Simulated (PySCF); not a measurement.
**CHO+ (SMILES C#[O+]) at 5 levels**

Aim: a comparison of 5 runs (HF/STO-3G, HF/def2-SVP, PBE0/STO-3G, SVWN5/cc-pVDZ, PBE/cc-pVTZ) of CHO+. The job is set up through a Python script.

The results are computed with PySCF 2.14.0.

### 1 The structure to begin with

CHO+ has 3 atoms, charge +1, and is taken as a singlet. SMILES: `C#[O+]`. The coordinates come from a GFN2-xTB relaxation.

Bond lengths: C1–O2 1.091 Å, C1–H3 1.098 Å. Angles: O2–C1–H3 179.9°.

### 2 Energy and gradient at HF/STO-3G (run 1)

job.py reads:

```python
# C#[O+]
import pyscf.grad
from pyscf import gto, scf

mol = gto.Mole()
mol.atom = '''
C      0.001247     0.004498     0.001512
O      0.310293     2.004470     0.391343
H     -0.311540    -2.008968    -0.392855
'''
mol.charge = 1
mol.verbose = 3
mol.basis = 'sto-3g'
mol.spin = 0
mol.max_memory = 1860
mol.unit = 'bohr'
mol.build()

mf = scf.RHF(mol)
mf.conv_tol = 1e-10
mf.kernel()
if not mf.converged:
    mf = mf.newton().run(mf.mo_coeff, mf.mo_occ)

etot = mf.e_tot
print('E = %.10f Eh' % etot)
grad = mf.Gradients().kernel()
mf.analyze()
```

The run is started by

```console
$ OMP_NUM_THREADS=1 python job.py
```

The program printed:

```text
converged SCF energy = -111.497123212479
E = -111.4971232125 Eh
--------------- RHF gradients ---------------
         x                y                z
0 C     0.0228281360     0.1472542251     0.0287873028
1 O    -0.0263410706    -0.1701642743    -0.0332215323
2 H     0.0035129347     0.0229100492     0.0044342295
----------------------------------------------
**** MO energy ****
MO #1   energy= -20.9899185825833  occ= 2
MO #2   energy= -11.6937196528694  occ= 2
MO #3   energy= -1.92942529683308  occ= 2
MO #4   energy= -1.1854183487849   occ= 2
MO #5   energy= -1.0614302581395   occ= 2
MO #6   energy= -0.998682590288499 occ= 2
MO #7   energy= -0.998682533373477 occ= 2
MO #8   energy= -0.13378733003572  occ= 0
MO #9   energy= -0.133786942715745 occ= 0
MO #10  energy= 0.0815347210613407 occ= 0
MO #11  energy= 0.792999858563034  occ= 0
 ** Mulliken atomic charges  **
charge of    0C =      0.46133
charge of    1O =      0.26212
charge of    2H =      0.27655

WARN: System has nonzero charge 1; the dipole moment is origin-dependent.
Location of origin: [0. 0. 0.]

Dipole moment(X, Y, Z, Debye): -0.16639, -1.07812, -0.20990
```

Run time: 0.7 s. Hardware: 1 thread of AMD EPYC 9R14 (Zen 4), shared host; peak memory 0.12 GiB.

### 3 Energy and gradient at HF/def2-SVP (run 2)

run.py reads:

```python
# C#[O+]
import pyscf.grad
from pyscf import gto

mol = gto.M(
    atom='C 0.000660 0.002380 0.000800; O 0.164200 1.060720 0.207090; H -0.164860 -1.063100 -0.207890',
    spin=0,
    charge=1,
    verbose=4,
    basis='def2-svp',
    max_memory=1860,
)

hf = mol.RHF()
hf.conv_tol = 1e-10
hf.kernel()
if not hf.converged:
    hf = hf.newton().run(hf.mo_coeff, hf.mo_occ)

etot = hf.e_tot
print('E = %.10f Eh' % etot)
grad = hf.Gradients().kernel()
dip = hf.dip_moment()
pop, q = hf.mulliken_pop()
```

The run is started by

```console
$ OMP_NUM_THREADS=1 python run.py
```

The program printed:

```text
PySCF version 2.14.0

[INPUT] num. atoms = 3
[INPUT] num. electrons = 14
[INPUT] charge = 1
[INPUT] spin (= nelec alpha-beta = 2S) = 0
[INPUT] symmetry False subgroup None
[INPUT] Mole.unit = angstrom
[INPUT] Symbol           X                Y                Z      unit          X                Y                Z       unit  Magmom
[INPUT]  1 C      0.000660000000   0.002380000000   0.000800000000 AA    0.001247219242   0.004497548176   0.001511780900 Bohr   0.0
[INPUT]  2 O      0.164200000000   1.060720000000   0.207090000000 AA    0.310293029654   2.004470294849   0.391343383136 Bohr   0.0
[INPUT]  3 H     -0.164860000000  -1.063100000000  -0.207890000000 AA   -0.311540248896  -2.008967843025  -0.392855164036 Bohr   0.0

nuclear repulsion = 28.1156751323038
number of shells = 15
number of NR pGTOs = 55
number of NR cGTOs = 33
basis = def2-svp
ecp = {}

[... 37 lines left out ...]
converged SCF energy = -112.876696387522
[... 11 lines left out ...]
WARN: System has nonzero charge 1; the dipole moment is origin-dependent.
Location of origin: [0. 0. 0.]

Dipole moment(X, Y, Z, Debye): -0.26356, -1.70783, -0.33250
 ** Mulliken pop  **
pop of  0 C 1s            1.99096
pop of  0 C 2s            0.99075
pop of  0 C 3s            0.22339
pop of  0 C 2px           0.45589
pop of  0 C 2py           0.84864
pop of  0 C 2pz           0.46159
pop of  0 C 3px           0.13689
pop of  0 C 3py           0.11775
pop of  0 C 3pz           0.13662
pop of  0 C 3dxy          0.02940
pop of  0 C 3dyz          0.02908
pop of  0 C 3dz^2         0.00778
pop of  0 C 3dxz          0.00181
pop of  0 C 3dx2-y2       0.01807
pop of  1 O 1s            1.99114
pop of  1 O 2s            1.13789
pop of  1 O 3s            0.63218
pop of  1 O 2px           0.86147
pop of  1 O 2py           1.01713
pop of  1 O 2pz           0.86373
pop of  1 O 3px           0.50932
pop of  1 O 3py           0.32346
pop of  1 O 3pz           0.50663
pop of  1 O 3dxy          0.01073
pop of  1 O 3dyz          0.01078
pop of  1 O 3dz^2         0.00366
pop of  1 O 3dxz          0.00065
pop of  1 O 3dx2-y2       0.00927
pop of  2 H 1s            0.62243
pop of  2 H 2s            0.01889
pop of  2 H 2px           0.00241
pop of  2 H 2py           0.02685
pop of  2 H 2pz           0.00276
 ** Mulliken atomic charges  **
charge of    0C =      0.55138
charge of    1O =      0.12196
charge of    2H =      0.32666
```

It took 0.74 s on 1 thread of AMD EPYC 9R14 (Zen 4), shared host; peak memory 0.12 GiB.

Run 3 isn't shown in full; the table further down has it.

### 4 Energy and forces at SVWN5/cc-pVDZ (run 4)

calc.py reads:

```python
import pyscf.grad
from pyscf import gto, dft

molecule = gto.M(
    atom='''
C      0.001247     0.004498     0.001512
O      0.310293     2.004470     0.391343
H     -0.311540    -2.008968    -0.392855
''',
    max_memory=1860,
    verbose=3,
    unit='bohr',
    basis='cc-pvdz',
    charge=1,
)

mf = dft.RKS(molecule)
mf.xc = 'svwn'
mf.conv_tol = 1e-10
mf.grids.level = 5
mf.kernel()
if not mf.converged:
    mf = mf.newton().run(mf.mo_coeff, mf.mo_occ)

e_tot = mf.e_tot
print('E = %.10f Eh' % e_tot)
grad = mf.Gradients().kernel()
mf.analyze()
```

The run is started by

```console
$ OMP_NUM_THREADS=1 python calc.py
```

The program printed:

```text
converged SCF energy = -112.653397789697
E = -112.6533977897 Eh
--------------- RKS gradients ---------------
         x                y                z
0 C     0.0086680799     0.0557431051     0.0109278247
1 O    -0.0106479523    -0.0686963476    -0.0134276161
2 H     0.0019798883     0.0129532620     0.0024998390
----------------------------------------------
**** MO energy ****
MO #1   energy= -19.0871956157288  occ= 2
MO #2   energy= -10.2975809935175  occ= 2
MO #3   energy= -1.44596672491867  occ= 2
MO #4   energy= -0.916114052283663 occ= 2
MO #5   energy= -0.813388425426082 occ= 2
MO #6   energy= -0.791872790772838 occ= 2
MO #7   energy= -0.791872748787417 occ= 2
MO #8   energy= -0.421625037014063 occ= 0
MO #9   energy= -0.421624766009931 occ= 0
MO #10  energy= -0.272161271135152 occ= 0
MO #11  energy= -0.101666048989447 occ= 0
MO #12  energy= 0.0922931291896798 occ= 0
MO #13  energy= 0.0922931306902804 occ= 0
MO #14  energy= 0.187785051321117  occ= 0
MO #15  energy= 0.375086015003234  occ= 0
MO #16  energy= 0.457386568207413  occ= 0
MO #17  energy= 0.553362760488963  occ= 0
MO #18  energy= 0.553365328318922  occ= 0
MO #19  energy= 0.579910552265249  occ= 0
MO #20  energy= 0.676980724919812  occ= 0
MO #21  energy= 0.676980725003702  occ= 0
MO #22  energy= 0.704364782986533  occ= 0
MO #23  energy= 0.70436638643853   occ= 0
MO #24  energy= 1.33827026753582   occ= 0
MO #25  energy= 1.35919168488721   occ= 0
MO #26  energy= 1.35919182798137   occ= 0
MO #27  energy= 1.65984241766422   occ= 0
MO #28  energy= 2.14704520731609   occ= 0
MO #29  energy= 2.14704520936008   occ= 0
MO #30  energy= 2.62401795572172   occ= 0
MO #31  energy= 2.76578338734153   occ= 0
MO #32  energy= 2.76578856024601   occ= 0
MO #33  energy= 3.0845569745811    occ= 0
 ** Mulliken atomic charges  **
charge of    0C =      0.53908
charge of    1O =      0.15164
charge of    2H =      0.30928

WARN: System has nonzero charge 1; the dipole moment is origin-dependent.
Location of origin: [0. 0. 0.]

Dipole moment(X, Y, Z, Debye): -0.15998, -1.03704, -0.20183
```

Wall time 1.8 s (1 thread of AMD EPYC 9R14 (Zen 4), shared host); peak memory 0.22 GiB.

### 5 Energy and gradient at PBE/cc-pVTZ (run 5)

calc.py reads:

```python
import pyscf.grad
from pyscf import gto, dft

molecule = gto.Mole()
molecule.atom = 'C 0.000660 0.002380 0.000800; O 0.164200 1.060720 0.207090; H -0.164860 -1.063100 -0.207890'
molecule.charge = 1
molecule.max_memory = 1860
molecule.basis = 'cc-pvtz'
molecule.verbose = 4
molecule.build()

calc0 = dft.RKS(molecule, xc='pbe')
calc0.conv_tol = 1e-10
calc0.grids.level = 5
calc0.kernel()
if not calc0.converged:
    calc0 = calc0.newton().run(calc0.mo_coeff, calc0.mo_occ)

etot = calc0.e_tot
print('Final energy', etot)
grad = calc0.Gradients().kernel()
dip = calc0.dip_moment()
pop, q = calc0.mulliken_pop()
```

The run is started by

```console
$ OMP_NUM_THREADS=1 python calc.py
```

The program printed:

```text
PySCF version 2.14.0

[INPUT] num. atoms = 3
[INPUT] num. electrons = 14
[INPUT] charge = 1
[INPUT] spin (= nelec alpha-beta = 2S) = 0
[INPUT] symmetry False subgroup None
[INPUT] Mole.unit = angstrom
[INPUT] Symbol           X                Y                Z      unit          X                Y                Z       unit  Magmom
[INPUT]  1 C      0.000660000000   0.002380000000   0.000800000000 AA    0.001247219242   0.004497548176   0.001511780900 Bohr   0.0
[INPUT]  2 O      0.164200000000   1.060720000000   0.207090000000 AA    0.310293029654   2.004470294849   0.391343383136 Bohr   0.0
[INPUT]  3 H     -0.164860000000  -1.063100000000  -0.207890000000 AA   -0.311540248896  -2.008967843025  -0.392855164036 Bohr   0.0

nuclear repulsion = 28.1156751323038
number of shells = 24
number of NR pGTOs = 100
number of NR cGTOs = 74
basis = cc-pvtz
ecp = {}

[... 54 lines left out ...]
converged SCF energy = -113.465226010206
Final energy -113.46522601020625
[... 11 lines left out ...]
WARN: System has nonzero charge 1; the dipole moment is origin-dependent.
[... 2 lines left out ...]
Dipole moment(X, Y, Z, Debye): -0.16173, -1.04842, -0.20404
[... 39 lines left out ...]
pop of  1 O 3py           0.69569
pop of  1 O 3pz           0.62855
pop of  1 O 4px           0.26253
pop of  1 O 4py           0.19934
pop of  1 O 4pz           0.26161
pop of  1 O 3dxy          0.00181
pop of  1 O 3dyz          0.00186
pop of  1 O 3dz^2         0.00082
pop of  1 O 3dxz          0.00011
pop of  1 O 3dx2-y2       0.00222
pop of  1 O 4dxy          0.01185
pop of  1 O 4dyz          0.01169
pop of  1 O 4dz^2         0.00303
pop of  1 O 4dxz          0.00073
pop of  1 O 4dx2-y2       0.00692
pop of  1 O 4f-3          0.00045
pop of  1 O 4f-2          0.00012
pop of  1 O 4f-1          0.00037
pop of  1 O 4f+0          0.00028
pop of  1 O 4f+1          0.00005
pop of  1 O 4f+2          0.00049
pop of  1 O 4f+3          0.00074
pop of  2 H 1s            0.22956
pop of  2 H 2s            0.41592
pop of  2 H 3s            0.02932
pop of  2 H 2px           0.00044
pop of  2 H 2py           0.00879
pop of  2 H 2pz           0.00057
pop of  2 H 3px           0.00476
pop of  2 H 3py           0.01880
pop of  2 H 3pz           0.00496
pop of  2 H 3dxy          0.00013
pop of  2 H 3dyz          0.00019
pop of  2 H 3dz^2         0.00033
pop of  2 H 3dxz          0.00001
pop of  2 H 3dx2-y2       0.00104
 ** Mulliken atomic charges  **
charge of    0C =      0.44293
charge of    1O =      0.27190
charge of    2H =      0.28517
```

Run time: 5.4 s. Hardware: 1 thread of AMD EPYC 9R14 (Zen 4), shared host; peak memory 0.72 GiB.

### 6 All runs side by side

| run | level | integration grid | energy (Eh) | HOMO energy (eV) | LUMO energy (eV) | HOMO–LUMO gap (eV) | wall time |
| --- | --- | --- | --- | --- | --- | --- | --- |
| 1 | HF/STO-3G | – | -111.497123 | -27.18 | -3.64 | 23.53 | 0.7 s |
| 2 | HF/def2-SVP | – | -112.876696 | -27.10 | -5.15 | 21.94 | 0.74 s |
| 3 | PBE0/STO-3G | 5 | -111.927096 | -23.56 | -9.57 | 13.99 | 1.5 s |
| 4 | SVWN5/cc-pVDZ | 5 | -112.653398 | -21.55 | -11.47 | 10.07 | 1.8 s |
| 5 | PBE/cc-pVTZ | 5 | -113.465226 | -21.35 | -11.31 | 10.04 | 5.4 s |

### 7 Outcome

| quantity | value |
| --- | --- |
| run 5: total energy | -113.46523 Eh |
| run 5: HOMO energy | -21.35 eV |
| run 5: LUMO energy | -11.31 eV |
| run 5: HOMO–LUMO gap | 10.04 eV |
| run 5: largest force on an atom | 3.423 eV/Å |

In words: The HOMO–LUMO gap runs from 10.04 eV (PBE/cc-pVTZ) to 23.53 eV (HF/STO-3G). The two ends differ in method and basis. Totals of different functionals can't be ranked against each other. In runs 1, 3 the basis is minimal, so the values are rough. All runs together took 10 s, the longest 5.4 s.
